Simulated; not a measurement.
Redistribution: C4H11N + C5H10O → C4H10O + C5H11N

Species: C4H11N (tert-butylamine) `CC(C)(C)N`, singlet; C5H10O (cyclopentanol) `OC1CCCC1`, singlet; C4H10O (tert-butanol) `CC(C)(C)O`, singlet; C5H11N (cyclopentylamine) `NC1CCCC1`, singlet. The partners trade NH2 for OH; both sit on C, so the bond types are kept.

Shapes, held fixed at every level: PBE0-D4/def2-TZVP. Flexible molecules stand in one conformer, not always the lowest. Programs: an electronic-structure code. Electronic energies: no zero-point or thermal term.

(1) Estimate ΔE of this reaction.

## Answers

(1) The highest level, CCSD(T)/CBS estimate, gives ΔE = -5.4 kJ/mol; the levels span -10.6 to -4.1. The column of differences is taken from that level and isn't an error. No measured value is set beside it here. The CBS estimate extrapolates MP2 from def2-TZVPP and def2-QZVPP and adds CCSD(T) − MP2 in the triple-zeta set, cores frozen.

```csv
level,kind,ΔE (kJ/mol),less CCSD(T)/CBS estimate
HF/def2-SVP,Hartree–Fock,-10.6,-5.2
SPW92/def2-TZVPP,LDA,-4.1,+1.3
B2PLYP/def2-TZVPP,double hybrid,-6.7,-1.3
MP2/def2-SVP,perturbation theory,-5.0,+0.4
MP2/def2-TZVPP,perturbation theory,-4.1,+1.3
CCSD(T)/def2-SVP,coupled cluster or CI,-5.3,+0.1
CCSD/def2-TZVPP,coupled cluster or CI,-5.7,-0.3
CCSD(T)/CBS estimate,coupled cluster or CI,-5.4,0.0
```

Time and hardware: 18 of the runs behind this (inputs of 15 to 17 atoms) took 2.3 s to 17 min of wall time each (median 9.3 s), on 2 to 4 threads of AMD EPYC 7R13 or Arm Neoverse V1 (where recorded), plus one NVIDIA H100 GPU for 9 of the runs. Some hosts and some GPUs were shared with other jobs. The program was a development build.
